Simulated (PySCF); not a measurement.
Homolysis of single bonds, series allenyl-X. Gas-phase values, no solvent. One relaxed conformer stands for each flexible species; it need not be the lowest. Strings in code marks are SMILES.

Method: PBE-D3(BJ)/def2-TZVP // B3LYP-D3(BJ)/def2-TZVP (PySCF 2.14.0). 

| species | dipole moment (D) |
|---|---|
| whole molecule (`C=C=C`) | 0.00 |
| whole molecule (`C=C=CC`) | 0.46 |
| radical fragment (`[CH]=C=C`) | 0.09 |
| radical fragment (`[OH]`) | 1.73 |
| radical fragment (`C=C=C[O]`) | 3.31 |
| whole molecule (`C=C=CC#N`) | (withheld) |
| radical fragment (`[CH]=C`) | 0.72 |
| whole molecule (`OCC=C=C`) | – |

Question: Some entries are withheld; supply them.

Answer: 
- whole molecule (`C=C=CC#N`), dipole moment (D): 4.33
